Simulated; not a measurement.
## LA phonon frequency at L of rock-salt CdO at several levels of theory

No measured value is used here.

```
level (code)     value (cm⁻¹)  cell (Å³/atom)
---------------  ------------  --------------
LDA              209           12.44
PBE              195           13.55
PBEsol             …           12.90
```

Task: Fill in the missing entries.

Result: 
- PBEsol, value (cm⁻¹): 202

LDA, PBE, PBEsol: the solid has no gap at this level, which affects its response. Each level is taken at its own relaxed cell. The program's density-functional and Hartree–Fock values are scalar-relativistic unless marked +SOC, with PAW data made under PBE.
